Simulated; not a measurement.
Born–Oppenheimer molecular dynamics of C2H4B (7 atoms, charge 0, multiplicity 2). It starts from a relaxed structure.

Method: UKS PBE-D4/def2-SVP.

```yaml
ensemble: NVE (velocity Verlet)
time_step: 1 fs
steps_asked: 300
starting_velocities_drawn_for: 1000 K
seed: 643766
```

Frames 10 fs apart, positions in Å.

Velocities at 160.0 fs (Å/ps):

```
B 7.58 -0.58 0.17
C -7.94 -5.02 2.33
C 2.15 -0.33 -6.11
H -20.10 27.61 13.03
H 28.93 13.71 36.47
H -8.16 -4.08 -5.85
H -13.04 32.73 -0.49
```

```xyz
7
Properties=species:S:1:pos:R:3 time_fs=160.0 energy_less_start_eV=0.279 T=589
B -0.901 -0.178 -0.350
C 0.398 0.461 -0.759
C 0.285 -0.104 0.614
H -1.979 -0.484 -0.588
H 1.141 0.718 -1.502
H 0.183 0.669 1.370
H 1.073 -0.897 1.027
7
Properties=species:S:1:pos:R:3 time_fs=170.0 energy_less_start_eV=0.415 T=379
B -0.903 -0.186 -0.380
C 0.359 0.418 -0.765
C 0.328 -0.081 0.597
H -2.051 -0.259 -0.439
H 1.266 0.822 -1.150
H 0.017 0.602 1.420
H 1.154 -0.832 1.065
7
Properties=species:S:1:pos:R:3 time_fs=180.0 energy_less_start_eV=0.356 T=468
B -0.924 -0.176 -0.425
C 0.383 0.408 -0.773
C 0.347 -0.071 0.660
H -2.172 -0.226 -0.352
H 1.171 0.802 -1.395
H -0.175 0.405 1.535
H 1.283 -0.765 0.935
7
Properties=species:S:1:pos:R:3 time_fs=190.0 energy_less_start_eV=0.388 T=420
B -0.878 -0.122 -0.454
C 0.344 0.416 -0.724
C 0.352 -0.083 0.640
H -2.095 -0.452 -0.384
H 1.004 0.493 -1.553
H -0.129 0.366 1.569
H 1.232 -0.723 1.049
7
Properties=species:S:1:pos:R:3 time_fs=200.0 energy_less_start_eV=0.307 T=533
B -0.976 -0.138 -0.428
C 0.377 0.475 -0.715
C 0.399 -0.092 0.628
H -2.085 -0.716 -0.537
H 1.195 0.278 -1.397
H -0.086 0.591 1.392
H 1.091 -0.880 0.992
7
Properties=species:S:1:pos:R:3 time_fs=210.0 energy_less_start_eV=0.242 T=634
B -0.949 -0.148 -0.407
C 0.363 0.450 -0.712
C 0.375 -0.066 0.616
H -1.960 -0.642 -0.673
H 1.184 0.340 -1.430
H 0.093 0.552 1.528
H 0.963 -0.892 0.914
7
Properties=species:S:1:pos:R:3 time_fs=220.0 energy_less_start_eV=0.399 T=409
B -0.885 -0.150 -0.387
C 0.367 0.418 -0.768
C 0.311 -0.076 0.663
H -1.946 -0.437 -0.664
H 1.062 0.589 -1.599
H 0.125 0.486 1.627
H 1.053 -0.764 0.862
7
Properties=species:S:1:pos:R:3 time_fs=230.0 energy_less_start_eV=0.268 T=596
B -0.900 -0.187 -0.368
C 0.398 0.423 -0.810
C 0.297 -0.100 0.661
H -2.132 -0.262 -0.449
H 1.235 0.844 -1.413
H 0.053 0.630 1.478
H 1.115 -0.705 0.918
7
Properties=species:S:1:pos:R:3 time_fs=240.0 energy_less_start_eV=0.453 T=309
B -0.878 -0.192 -0.378
C 0.371 0.398 -0.764
C 0.312 -0.079 0.583
H -2.149 -0.199 -0.251
H 1.266 0.904 -1.168
H 0.026 0.669 1.366
H 1.028 -0.765 1.077
7
Properties=species:S:1:pos:R:3 time_fs=250.0 energy_less_start_eV=0.205 T=697
B -0.919 -0.167 -0.376
C 0.404 0.416 -0.762
C 0.329 -0.078 0.625
H -2.157 -0.398 -0.458
H 1.143 0.782 -1.535
H -0.062 0.588 1.423
H 1.091 -0.858 1.059
7
Properties=species:S:1:pos:R:3 time_fs=260.0 energy_less_start_eV=0.359 T=464
B -0.909 -0.118 -0.399
C 0.358 0.436 -0.758
C 0.340 -0.087 0.663
H -1.929 -0.581 -0.675
H 1.058 0.402 -1.653
H 0.021 0.518 1.538
H 1.178 -0.883 1.018
7
Properties=species:S:1:pos:R:3 time_fs=270.0 energy_less_start_eV=0.454 T=322
B -0.950 -0.127 -0.419
C 0.346 0.456 -0.704
C 0.374 -0.065 0.617
H -1.920 -0.650 -0.693
H 1.187 0.112 -1.382
H 0.084 0.535 1.496
H 1.151 -0.946 0.923
```

Of the whole run (300 fs, mean temperature of the second half 500 K): The conserved energy stayed within 2.8 meV per atom of its start (net change 0.83 meV per atom), so the integration is sound. The temperature averaged 0.50 of the 1000 K drawn at the start: a run that starts near a minimum puts about half its kinetic energy into the potential. A run of 0.3 ps of so small a system gives no equilibrium averages.

Time of the run: 6.1 min on 1 thread of INTEL(R) XEON(R) PLATINUM 8581C CPU @ 2.10GHz (Emerald Rapids), on a shared host, peak memory 0.13 GiB.
